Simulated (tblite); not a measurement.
# C5H8 (cyclopentene): levels of theory compared

We compute a comparison of 3 runs (GFN2-xTB, GFN1-xTB, IPEA1-xTB) of C5H8 (cyclopentene). The job is set up through a Python script.

The results are computed with tblite 0.8.0.

13 further runs of the same task are left out: 13 set aside as unsound or not needed.

**1. The structure to begin with**

C5H8: 13 atoms, total charge 0, spin state singlet. SMILES: `C1=CCCC1`. One bond was lengthened or shortened from a relaxed shape.

Bond lengths: C1–C2 1.321 Å, C2–C3 1.500 Å, C3–C4 1.538 Å, C1–C5 1.500 Å, C4–C5 1.538 Å, C1–H6 1.076 Å, C2–H7 1.077 Å, C3–H8 1.255 Å, C3–H9 1.094 Å, C4–H10 1.089 Å, C4–H11 1.091 Å, C5–H12 1.091 Å, C5–H13 1.094 Å. Some angles: C1–C2–C3 112.0°, C2–C1–C5 112.0°, C2–C3–C4 103.4°, C3–C4–C5 105.3°, C1–C5–C4 103.4°, C1–C2–H7 126.4°, C3–C2–H7 121.5°, C2–C1–H6 126.5°, C5–C1–H6 121.5°, C2–C3–H8 112.2°.

**2. Energy and gradient at GFN2-xTB (run 1)**

run.py

```python
"""GFN2-xTB energy and gradient"""
import json
import numpy as np
from tblite.interface import Calculator

symbols = ["C", "C", "C", "C", "C", "H", "H", "H", "H", "H", "H", "H", "H"]
numbers = np.array([6, 6, 6, 6, 6, 1, 1, 1, 1, 1, 1, 1, 1])
positions = np.array([  # bohr
    [-1.336335, 2.329386, 0.431196],
    [-1.227336, 0.498771, 2.124409],
    [0.583513, -1.545516, 1.365476],
    [1.167817, -0.931110, -1.414216],
    [0.384223, 1.845200, -1.769409],
    [-2.455922, 4.023166, 0.551269],
    [-2.242515, 0.419761, 3.885615],
    [-0.343401, -3.710591, 1.636257],
    [2.282793, -1.446343, 2.539431],
    [3.146058, -1.246902, -1.882547],
    [0.025704, -2.131407, -2.640271],
    [-0.548943, 2.172482, -3.578198],
    [2.015208, 3.112092, -1.672863],
])

xtb = Calculator("GFN2-xTB", numbers, positions, charge=0, uhf=0)
xtb.set("verbosity", 0)
xtb.set("accuracy", 0.1)
result = xtb.singlepoint()

print(f"Total energy: {result.get('energy'):.8f} Eh")
eps = np.atleast_2d(result.get("orbital-energies")) * 27.211386
occ = np.atleast_2d(result.get("orbital-occupations"))
filled = occ.sum(axis=0) if eps.shape[0] == 1 else occ[0]
homo = np.nonzero(filled > 0.5)[0].max()
print("  MO   occupation   energy/eV")
for i in range(max(0, homo - 4), min(eps.shape[1], homo + 5)):
    print(f"{i + 1:4d} {filled[i]:10.4f} {eps[0, i]:12.4f}")
mu = result.get("dipole") * 2.541746
print(f"Dipole moment: {np.linalg.norm(mu):.4f} D, components " + " ".join(f"{c:.4f}" for c in mu))
q = result.get("charges")
g = result.get("gradient")
print("atom     charge      dE/dx        dE/dy        dE/dz   (Eh/bohr)")
for i, s in enumerate(symbols):
    print(f"{s:<2}{i + 1:<3} {q[i]:9.4f} {g[i, 0]:12.7f} {g[i, 1]:12.7f} {g[i, 2]:12.7f}")
print(f"gradient norm {np.linalg.norm(g):.6f} Eh/bohr")
out = {k: np.asarray(result.get(k)).tolist() for k in ("energy", "gradient", "charges", "dipole", "orbital-energies", "orbital-occupations")}
out.update(symbols=symbols, positions=(positions * 0.529177210903).tolist())
json.dump(out, open("results.json", "w"))
```

Run with:

```console
$ python run.py
```

Output:

```text
Total energy: -14.74959491 Eh
  MO   occupation   energy/eV
  10     2.0000     -12.1381
  11     2.0000     -12.0226
  12     2.0000     -11.9226
  13     2.0000     -11.8337
  14     2.0000     -10.3369
  15     0.0000      -5.2911
  16     0.0000      -0.2260
  17     0.0000       2.0985
  18     0.0000       2.4086
Dipole moment: 0.3918 D, components 0.3255 0.0783 -0.2035
atom     charge      dE/dx        dE/dy        dE/dz   (Eh/bohr)
C 1     -0.0397   -0.0003985    0.0003432    0.0008404
C 2     -0.0390    0.0000743    0.0047529   -0.0005544
C 3     -0.0392    0.0204223    0.0426974   -0.0048499
C 4     -0.0571    0.0011088    0.0030786   -0.0009176
C 5     -0.0554    0.0004329    0.0000510   -0.0004910
H 6      0.0266   -0.0001718   -0.0001981   -0.0003171
H 7      0.0267   -0.0000763   -0.0001148    0.0000102
H 8      0.0014   -0.0238473   -0.0546058    0.0061348
H 9      0.0402    0.0027216    0.0041037    0.0002566
H 10     0.0302    0.0000428    0.0001316   -0.0003496
H 11     0.0342   -0.0002802   -0.0003503    0.0001681
H 12     0.0338    0.0000426    0.0000678    0.0000323
H 13     0.0372   -0.0000713    0.0000427    0.0000374
gradient norm 0.076893 Eh/bohr
```

Run time: 0.44 s. Hardware: 1 thread of Intel Xeon at 2.50GHz (Skylake/Cascade Lake), shared host.

**3. Energy and gradient at GFN1-xTB (run 2)**

run.py

```python
import json
import numpy as np
from tblite.interface import Calculator

symbols = ["C", "C", "C", "C", "C", "H", "H", "H", "H", "H", "H", "H", "H"]
numbers = np.array([6, 6, 6, 6, 6, 1, 1, 1, 1, 1, 1, 1, 1])
positions = np.array([  # bohr
    [-1.336335, 2.329386, 0.431196],
    [-1.227336, 0.498771, 2.124409],
    [0.583513, -1.545516, 1.365476],
    [1.167817, -0.931110, -1.414216],
    [0.384223, 1.845200, -1.769409],
    [-2.455922, 4.023166, 0.551269],
    [-2.242515, 0.419761, 3.885615],
    [-0.343401, -3.710591, 1.636257],
    [2.282793, -1.446343, 2.539431],
    [3.146058, -1.246902, -1.882547],
    [0.025704, -2.131407, -2.640271],
    [-0.548943, 2.172482, -3.578198],
    [2.015208, 3.112092, -1.672863],
])

tb = Calculator("GFN1-xTB", numbers, positions, charge=0, uhf=0)
tb.set("verbosity", 0)
tb.set("accuracy", 0.1)
res = tb.singlepoint()

print(f"E(total): {res.get('energy'):.8f} Eh")
eps = np.atleast_2d(res.get("orbital-energies")) * 27.211386
occ = np.atleast_2d(res.get("orbital-occupations"))
filled = occ.sum(axis=0) if eps.shape[0] == 1 else occ[0]
homo = np.nonzero(filled > 0.5)[0].max()
print(f"HOMO {eps[0, homo]:.4f} eV")
if homo + 1 < eps.shape[1]:
    print(f"LUMO {eps[0, homo + 1]:.4f} eV, gap {eps[0, homo + 1] - eps[0, homo]:.4f} eV")
mu = res.get("dipole") * 2.541746
print(f"Dipole moment: {np.linalg.norm(mu):.4f} D, components " + " ".join(f"{c:.4f}" for c in mu))
q = res.get("charges")
g = res.get("gradient")
print("atom     charge      dE/dx        dE/dy        dE/dz   (Eh/bohr)")
for i, s in enumerate(symbols):
    print(f"{s:<2}{i + 1:<3} {q[i]:9.4f} {g[i, 0]:12.7f} {g[i, 1]:12.7f} {g[i, 2]:12.7f}")
print(f"gradient norm {np.linalg.norm(g):.6f} Eh/bohr")
out = {k: np.asarray(res.get(k)).tolist() for k in ("energy", "gradient", "charges", "dipole", "orbital-energies", "orbital-occupations")}
out.update(symbols=symbols, positions=(positions * 0.529177210903).tolist())
json.dump(out, open("results.json", "w"))
```

Run with:

```console
$ python run.py
```

Output:

```text
E(total): -14.85784437 Eh
HOMO -11.3840 eV
LUMO -6.2991 eV, gap 5.0849 eV
Dipole moment: 0.3368 D, components 0.2916 0.0387 -0.1641
atom     charge      dE/dx        dE/dy        dE/dz   (Eh/bohr)
C 1     -0.0446    0.0004483   -0.0015818    0.0008861
C 2     -0.0455    0.0009312    0.0042758   -0.0025018
C 3     -0.0289    0.0220162    0.0509204   -0.0061439
C 4     -0.0468    0.0006225    0.0026161   -0.0007131
C 5     -0.0426   -0.0004721   -0.0005755    0.0013009
H 6      0.0300    0.0016556   -0.0031967   -0.0001828
H 7      0.0298    0.0015840    0.0003260   -0.0030902
H 8      0.0091   -0.0250418   -0.0576727    0.0073175
H 9      0.0295    0.0003667    0.0037644   -0.0004428
H 10     0.0250   -0.0021109    0.0000158   -0.0002580
H 11     0.0263    0.0007379    0.0011814    0.0017978
H 12     0.0278    0.0007681    0.0004190    0.0016147
H 13     0.0309   -0.0015057   -0.0004923    0.0004155
gradient norm 0.084950 Eh/bohr
```

Run time: 0.73 s. Hardware: 1 thread of Intel Xeon at 2.50GHz (Skylake/Cascade Lake), shared host.

**4. Energy and forces at IPEA1-xTB (run 3)**

xtb_job.py

```python
"""IPEA1-xTB energy and gradient"""
import json
import numpy as np
from tblite.interface import Calculator
from tblite.interface import symbols_to_numbers

geometry = """
C     -0.707158     1.232658     0.228179
C     -0.649478     0.263938     1.124189
C      0.308782    -0.817852     0.722579
C      0.617982    -0.492722    -0.748371
C      0.203322     0.976438    -0.936331
H     -1.299618     2.128968     0.291719
H     -1.186688     0.222128     2.056179
H     -0.181720    -1.963560     0.865870
H      1.208002    -0.765372     1.343809
H      1.664822    -0.659832    -0.996201
H      0.013602    -1.127892    -1.397171
H     -0.290488     1.149628    -1.893501
H      1.066402     1.646848    -0.885241
"""
lines = [l.split() for l in geometry.strip().splitlines()]
symbols = [l[0] for l in lines]
numbers = np.array(symbols_to_numbers(symbols))
positions = np.array([l[1:4] for l in lines], float) / 0.5291772

calculator = Calculator("IPEA1-xTB", numbers, positions, charge=0, uhf=0)
calculator.set("accuracy", 0.1)
calculator.add("spin-polarization", 1.0)
sp = calculator.singlepoint()

print(f"Energy: {sp.get('energy'):.8f} Eh")
eps = np.atleast_2d(sp.get("orbital-energies")) * 27.211386
occ = np.atleast_2d(sp.get("orbital-occupations"))
filled = occ.sum(axis=0) if eps.shape[0] == 1 else occ[0]
homo = np.nonzero(filled > 0.5)[0].max()
print("  MO   occupation   energy/eV")
for i in range(max(0, homo - 4), min(eps.shape[1], homo + 5)):
    print(f"{i + 1:4d} {filled[i]:10.4f} {eps[0, i]:12.4f}")
mu = sp.get("dipole") * 2.541746
print(f"|mu|: {np.linalg.norm(mu):.4f} D, components " + " ".join(f"{c:.4f}" for c in mu))
q = sp.get("charges")
g = sp.get("gradient")
print("atom     charge      dE/dx        dE/dy        dE/dz   (Eh/bohr)")
for i, s in enumerate(symbols):
    print(f"{s:<2}{i + 1:<3} {q[i]:9.4f} {g[i, 0]:12.7f} {g[i, 1]:12.7f} {g[i, 2]:12.7f}")
print(f"gradient norm {np.linalg.norm(g):.6f} Eh/bohr")
out = {k: np.asarray(sp.get(k)).tolist() for k in ("energy", "gradient", "charges", "dipole", "orbital-energies", "orbital-occupations")}
out.update(symbols=symbols, positions=(positions * 0.529177210903).tolist())
json.dump(out, open("results.json", "w"))
```

Run with:

```console
$ python xtb_job.py
```

Output:

```text
------------------------------------------------------------
  cycle        total energy    energy error   density error
------------------------------------------------------------
      1     -16.54588250967  -1.6866813E+01   3.7082227E-01
      2     -16.54882681400  -2.9443043E-03   2.1882071E-01
      3     -16.54828679957   5.4001443E-04   1.0025071E-02
      4     -16.54850558407  -2.1878450E-04   5.4691540E-03
      5     -16.54889025475  -3.8467068E-04   7.9323106E-04
      6     -16.54889827857  -8.0238216E-06   1.7024642E-04
      7     -16.54889858101  -3.0243692E-07   7.1181028E-05
      8     -16.54889862861  -4.7601098E-08   2.8671763E-06
      9     -16.54889862864  -3.3281822E-11   9.5443719E-07
------------------------------------------------------------

 total:                                   0.031 sec
Energy: -16.54889863 Eh
  MO   occupation   energy/eV
  10     1.0000     -13.4653
  11     1.0000     -13.3126
  12     1.0000     -13.2712
  13     1.0000     -13.1857
  14     1.0000     -11.1834
  15     0.0000      -5.4447
  16     0.0000      -4.9422
  17     0.0000      -3.7375
  18     0.0000      -3.3523
|mu|: 0.3867 D, components 0.3155 0.1244 -0.1859
atom     charge      dE/dx        dE/dy        dE/dz   (Eh/bohr)
C 1     -0.0385    0.0008202   -0.0039740    0.0028029
C 2     -0.0390    0.0015094    0.0080491   -0.0048227
C 3     -0.0292    0.0307163    0.0680495   -0.0087097
C 4     -0.0378    0.0011427    0.0028669   -0.0024734
C 5     -0.0367    0.0005010   -0.0005845   -0.0000453
H 6      0.0322    0.0011018   -0.0031077    0.0003355
H 7      0.0302    0.0010198    0.0009419   -0.0029849
H 8      0.0066   -0.0352991   -0.0805582    0.0101677
H 9      0.0246    0.0016720    0.0062916    0.0005772
H 10     0.0217   -0.0022887    0.0001772   -0.0003013
H 11     0.0196    0.0003694    0.0013328    0.0021137
H 12     0.0209    0.0000941    0.0003603    0.0017127
H 13     0.0253   -0.0013589    0.0001552    0.0016276
gradient norm 0.117063 Eh/bohr
```

Wall time 0.5 s (1 thread of Intel Xeon at 2.50GHz (Skylake/Cascade Lake), shared host).

**5. The series**

| run | level | spin polarization | energy (Eh) | dipole moment (D) | HOMO energy (eV) | LUMO energy (eV) | wall time |
| --- | --- | --- | --- | --- | --- | --- | --- |
| 1 | GFN2-xTB | – | -14.749595 | 0.39 | -10.34 | -5.29 | 0.44 s |
| 2 | GFN1-xTB | – | -14.857844 | 0.34 | -11.38 | -6.30 | 0.73 s |
| 3 | IPEA1-xTB | 1 | -16.548899 | 0.39 | -11.18 | -5.44 | 0.5 s |

**6. Summary of results**

| quantity | value |
| --- | --- |
| run 3: total energy | -16.54890 Eh |
| run 3: dipole moment | 0.39 D |
| run 3: HOMO energy | -11.18 eV |
| run 3: LUMO energy | -5.44 eV |
| run 3: HOMO–LUMO gap | 5.74 eV |
| run 3: largest force on an atom | 4.553 eV/Å |

What this shows: The dipole moment (its size) runs from 0.34 D (GFN1-xTB) to 0.39 D (GFN2-xTB). The HOMO–LUMO gap runs from 5.05 eV (GFN2-xTB) to 5.74 eV (IPEA1-xTB). Force-field and semi-empirical energies have zeros of their own, so their totals don't compare. All runs together took 1.7 s, the longest 0.73 s.
